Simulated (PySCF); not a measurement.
**AlNH3O (SMILES [NH2][Al][OH]): a first try and a second**

Aim: attachment energies of AlNH3O at ADC(2)-X/6-31G* (spherical functions, root kind ea).

The calculation is run with PySCF 2.14.0.

1 further run of the same task is left out (set aside as unsound or not needed).

## 1. Starting point

AlNH3O: 6 atoms, total charge 0, spin state doublet. SMILES: `[NH2][Al][OH]`. The shape is that of a PBE0-D4/def2-TZVP optimisation. This is one conformer, not always the lowest.

Bond lengths: N1–Al2 1.769 Å, Al2–O3 1.705 Å, N1–H4 1.009 Å, N1–H5 1.006 Å, O3–H6 0.956 Å. Angles: N1–Al2–O3 116.1°, Al2–N1–H4 124.1°, Al2–N1–H5 125.0°, Al2–O3–H6 122.8°, H4–N1–H5 110.9°.

## 2. First attempt

Contents of input.xyz:

```xyz
6

N     -0.923900     0.240200    -0.760800
Al     0.595200     0.601300     0.070700
O      1.194100    -0.618500     1.101200
H     -1.434300    -0.623600    -0.657200
H     -1.394700     0.861600    -1.396800
H      2.005700    -0.525100     1.596800
```

Contents of input.py:

```python
# [NH2][Al][OH]
from pyscf import gto, adc

mol = gto.M(
    atom='input.xyz',
    max_memory=1860,
    basis='6-31g*',
    verbose=4,
    spin=2,
    charge=0,
)

mf = mol.UHF()
mf.kernel()
if not mf.converged:
    mf = mf.newton().run(mf.mo_coeff, mf.mo_occ)

myadc = adc.ADC(mf, frozen=(7, 7))
myadc.method = 'adc(2)-x'

myadc.method_type = 'ea'
e, vec, osc, x = myadc.kernel(nroots=4)
myadc.analyze()
roots = e * 27.211386
print('root  energy (eV)  strength')
for i, (w, f) in enumerate(zip(roots, osc), 1):
    print('%3d %10.4f %10.5f' % (i, w, f))
```

Run with:

```sh
OMP_NUM_THREADS=1 python input.py
```

Output:

```text
RuntimeError: Electron number 31 and spin 2 are not consistent
Note mol.spin = 2S = Nalpha - Nbeta, not 2S+1
```

Wall time 0.56 s (1 thread of Arm Neoverse V1, shared host); peak memory 0.098 GiB.

## 3. Reading the log

The program refused the input.

The telling line is `RuntimeError: Electron number 31 and spin 2 are not consistent`. What is wrong: the electron count doesn't fit the spin or reference typed: an even count needs an odd multiplicity, an odd count an even one. To mend it: multiplicity 2 in place of 3.

## 4. The mended input

Contents of mol.xyz:

```xyz
6

N     -0.923900     0.240200    -0.760800
Al     0.595200     0.601300     0.070700
O      1.194100    -0.618500     1.101200
H     -1.434300    -0.623600    -0.657200
H     -1.394700     0.861600    -1.396800
H      2.005700    -0.525100     1.596800
```

Changes to input.py since step 2:

```diff
@@ -1,14 +1,12 @@
-# [NH2][Al][OH]
-from pyscf import gto, adc
+from pyscf import gto, scf, adc
 
 mol = gto.M(
-    atom='input.xyz',
+    atom='mol.xyz',
+    spin=1,
+    basis='6-31g*',
     max_memory=1860,
-    basis='6-31g*',
     verbose=4,
-    spin=2,
-    charge=0,
 )
 
-mf = mol.UHF()
+mf = scf.UHF(mol)
 mf.kernel()
```

Run with:

```sh
OMP_NUM_THREADS=1 python input.py
```

Output:

```text
PySCF version 2.14.0

[INPUT] num. atoms = 6
[INPUT] num. electrons = 31
[INPUT] charge = 0
[INPUT] spin (= nelec alpha-beta = 2S) = 1
[INPUT] symmetry False subgroup None
[INPUT] Mole.unit = angstrom
[INPUT] Symbol           X                Y                Z      unit          X                Y                Z       unit  Magmom
[INPUT]  1 N     -0.923900000000   0.240200000000  -0.760800000000 AA   -1.745917966486   0.453912215121  -1.437703635569 Bohr   0.0
[INPUT]  2 Al     0.595200000000   0.601300000000   0.070700000000 AA    1.124764989341   1.136292318701   0.133603637007 Bohr   0.0
[INPUT]  3 O      1.194100000000  -0.618500000000   1.101200000000 AA    2.256521965343  -1.168795608043   2.080966408371 Bohr   0.0
[INPUT]  4 H     -1.434300000000  -0.623600000000  -0.657200000000 AA   -2.710434180464  -1.178433211279  -1.241928009064 Bohr   0.0
[INPUT]  5 H     -1.394700000000   0.861600000000  -1.396800000000 AA   -2.635601025931   1.628188028925  -2.639569450792 Bohr   0.0
[INPUT]  6 H      2.005700000000  -0.525100000000   1.596800000000 AA    3.790223688040  -0.992295188009   3.017514675705 Bohr   0.0

nuclear repulsion = 93.7312134785978
number of shells = 26
number of NR pGTOs = 117
number of NR cGTOs = 52
basis = 6-31g*
ecp = {}

[... 69 lines left out ...]
converged SCF energy = -373.006818932065  <S^2> = 0.75285264  2S+1 = 2.0028506
[... 24 lines left out ...]
adc(2)-x root 0  |  Energy (Eh) =  -0.0054791708  |  Energy (eV) =  -0.14909583  |  Spec. factor = 0.90148386  |  conv = True
adc(2)-x root 1  |  Energy (Eh) =   0.0731130441  |  Energy (eV) =   1.98950727  |  Spec. factor = 0.95679742  |  conv = True
adc(2)-x root 2  |  Energy (Eh) =   0.0762510372  |  Energy (eV) =   2.07489641  |  Spec. factor = 0.55412251  |  conv = True
adc(2)-x root 3  |  Energy (Eh) =   0.1076994911  |  Energy (eV) =   2.93065243  |  Spec. factor = 0.96547063  |  conv = True
[... 10 lines left out ...]
adc(2)-x | root 0 | Energy (eV) =  -0.14909583 | norm(1p)  = 0.9051 | norm(1h2p) = 0.0949
[... 13 lines left out ...]
adc(2)-x | root 1 | Energy (eV) =   1.98950727 | norm(1p)  = 0.9644 | norm(1h2p) = 0.0356
[... 7 lines left out ...]
adc(2)-x | root 2 | Energy (eV) =   2.07489641 | norm(1p)  = 0.5570 | norm(1h2p) = 0.4430
[... 13 lines left out ...]
adc(2)-x | root 3 | Energy (eV) =   2.93065243 | norm(1p)  = 0.9682 | norm(1h2p) = 0.0318

1p(alpha) block:
     a     U(a)
------------------
    11   -0.9816
***************************************************************************************

*************************************************************
            Spectroscopic factors analysis summary
*************************************************************
Print spectroscopic factors > 1.000000E-01

adc(2)-x | root 1 | Energy (eV) =   1.98950727 | alpha

     HF MO     Spec. Contribution     Orbital symmetry
-----------------------------------------------------------
      10          0.95313414                A

Partial spec. factor sum = 0.95313414
***********************************************************

adc(2)-x | root 3 | Energy (eV) =   2.93065243 | alpha

     HF MO     Spec. Contribution     Orbital symmetry
-----------------------------------------------------------
      11          0.96080535                A

Partial spec. factor sum = 0.96080535
***********************************************************

adc(2)-x | root 0 | Energy (eV) =  -0.14909583 | beta

     HF MO     Spec. Contribution     Orbital symmetry
-----------------------------------------------------------
       9          0.88813506                A

Partial spec. factor sum = 0.88813506
***********************************************************

adc(2)-x | root 2 | Energy (eV) =   2.07489641 | beta

     HF MO     Spec. Contribution     Orbital symmetry
-----------------------------------------------------------
      10          0.54071637                A

Partial spec. factor sum = 0.54071637
***********************************************************

root  energy (eV)  strength
  1    -0.1491    0.90148
  2     1.9895    0.95680
  3     2.0749    0.55412
  4     2.9307    0.96547
```

It took 5.1 s on 1 thread of Arm Neoverse V1, shared host; peak memory 0.21 GiB.

## 5. Outcome

Level: ADC(2)-X/6-31G* (spherical functions, root kind ea).

```
                                                  quantity       value
                      dipole moment (Hartree–Fock density)      1.27 D
HOMO energy (Hartree–Fock orbitals) (highest over α and β)    -8.29 eV
 LUMO energy (Hartree–Fock orbitals) (lowest over α and β)     1.22 eV
               correlation energy (7 core orbitals frozen)  -384.6 mEh
                         ⟨S²⟩ of the reference determinant       0.753
                   lowest attachment energy, E(N+1) − E(N)    -0.15 eV
```

**Reading.** Mulliken charges of the mean-field density run from -1.09 on N1 to +0.84 on Al2; they depend strongly on the basis.
